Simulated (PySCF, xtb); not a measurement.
Homolysis of single bonds, series ethynyl-X. Isolated molecules, 0 K electronic values unless said otherwise. One relaxed conformer stands for each flexible species; it need not be the lowest. Strings in code marks are SMILES.

Quantity: homolytic bond dissociation enthalpy at 298 K (no spin–orbit term), in kcal/mol. Thermal and zero-point terms are GFN2-xTB rigid-rotor harmonic values (xtb).

Level 1: B3LYP/3-21G // PBE-D3(BJ)/def2-TZVP (PySCF)
Level 2: BP86/6-31G* // PBE-D3(BJ)/def2-TZVP (PySCF)
Level 3: M06-2X/6-31G* // PBE-D3(BJ)/def2-TZVP (PySCF)
Level 4: SVWN5/6-31G* // PBE-D3(BJ)/def2-TZVP (PySCF)

```json
[
 {"species": "C–C bond of `C#CC(C)=O`, giving `C[C]=O` and `[C]#C`", "level 1": "117.1", "level 2": "116.7", "level 3": "[?]", "level 4": "136.3"},
 {"species": "C–O bond of `C#COC`, giving `C[O]` and `[C]#C`", "level 1": "116.5", "level 2": "114.2", "level 3": "116.7", "level 4": "138.0"},
 {"species": "C–C bond of `C#CC=C`, giving `[CH]=C` and `[C]#C`", "level 1": "[?]", "level 2": "140.1", "level 3": "140.3", "level 4": "160.8"},
 {"species": "C–C bond of `C#CC(=O)O`, giving `O=[C]O` (O–C–O–H torsion 0°) and `[C]#C`", "level 1": "[?]", "level 2": "[?]", "level 3": "125.6", "level 4": "[?]"},
 {"species": "N–C bond of `C#CN(C)C`, giving `C#C[N]C` and `[CH3]`", "level 1": "65.6", "level 2": "[?]", "level 3": "72.5", "level 4": "83.5"},
 {"species": "C–C bond of `C#CCC`, giving `C#C[CH2]` and `[CH3]`", "level 1": "75.8", "level 2": "74.8", "level 3": "83.3", "level 4": "94.4"},
 {"species": "O–C bond of `C#COC`, giving `C#C[O]` and `[CH3]`", "level 1": "[?]", "level 2": "44.4", "level 3": "56.3", "level 4": "66.5"},
 {"species": "C–C bond of `C#CC#N`, giving `[C]#C` and `[C]#N`", "level 1": "162.4", "level 2": "157.3", "level 3": "[?]", "level 4": "178.4"},
 {"species": "C–C bond of `C#CCC`, giving `[CH2]C` and `[C]#C`", "level 1": "[?]", "level 2": "[?]", "level 3": "127.7", "level 4": "145.8"},
 {"species": "C–O bond of `C#CC(=O)O`, giving `C#C[C]=O` and `[OH]`", "level 1": "96.4", "level 2": "103.7", "level 3": "111.9", "level 4": "127.8"},
 {"species": "C–C bond of `C#CC(C)=O`, giving `C#C[C]=O` and `[CH3]`", "level 1": "[?]", "level 2": "76.5", "level 3": "89.2", "level 4": "94.9"},
 {"species": "C–Si bond of `C#C[SiH3]`, giving `[C]#C` and `[SiH3]`", "level 1": "122.5", "level 2": "123.6", "level 3": "125.4", "level 4": "[?]"}
]
```

Problem. What belongs in the gaps?

Solution. 
- C–C bond of `C#CC(C)=O`, giving `C[C]=O` and `[C]#C`, level 3: 118.2
- C–C bond of `C#CC=C`, giving `[CH]=C` and `[C]#C`, level 1: 137.8
- C–C bond of `C#CC(=O)O`, giving `O=[C]O` (O–C–O–H torsion 0°) and `[C]#C`, level 1: 124.2
- C–C bond of `C#CC(=O)O`, giving `O=[C]O` (O–C–O–H torsion 0°) and `[C]#C`, level 2: 123.9
- C–C bond of `C#CC(=O)O`, giving `O=[C]O` (O–C–O–H torsion 0°) and `[C]#C`, level 4: 143.7
- N–C bond of `C#CN(C)C`, giving `C#C[N]C` and `[CH3]`, level 2: 61.2
- O–C bond of `C#COC`, giving `C#C[O]` and `[CH3]`, level 1: 52.0
- C–C bond of `C#CC#N`, giving `[C]#C` and `[C]#N`, level 3: 158.1
- C–C bond of `C#CCC`, giving `[CH2]C` and `[C]#C`, level 1: 124.8
- C–C bond of `C#CCC`, giving `[CH2]C` and `[C]#C`, level 2: 124.6
- C–C bond of `C#CC(C)=O`, giving `C#C[C]=O` and `[CH3]`, level 1: 75.2
- C–Si bond of `C#C[SiH3]`, giving `[C]#C` and `[SiH3]`, level 4: 138.7
